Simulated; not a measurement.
Rock-salt YN

Calculation: r²SCANh (PAW).

Settings: plane-wave cutoff 520 eV, 10×10×10 k mesh, Fermi–Dirac smearing 0.01 eV, scalar-relativistic PAW data made under PBE.

Cell (relaxed at this level):

```yaml
crystal:
  lattice:
    - [0.00000, 2.44499, 2.44499]
    - [2.44499, 0.00000, 2.44499]
    - [2.44499, 2.44499, 0.00000]
  atoms:
    - { symbol: Y, position: [0.00000, 0.00000, 0.00000] }
    - { symbol: N, position: [0.50000, 0.50000, 0.50000] }
```

```json
{
  "bulk modulus B0": "173 GPa",
  "band_gap": "1.14 eV (on the SCF k mesh)",
  "smallest_direct_gap_on_the_k_points_sampled": "1.56 eV",
  "direct gap at Γ": "4.26 eV",
  "pressure derivative B′ of the bulk modulus": "4.2"
}
```

Spin–orbit coupling is not included.

The result took roughly 15 core-minutes.
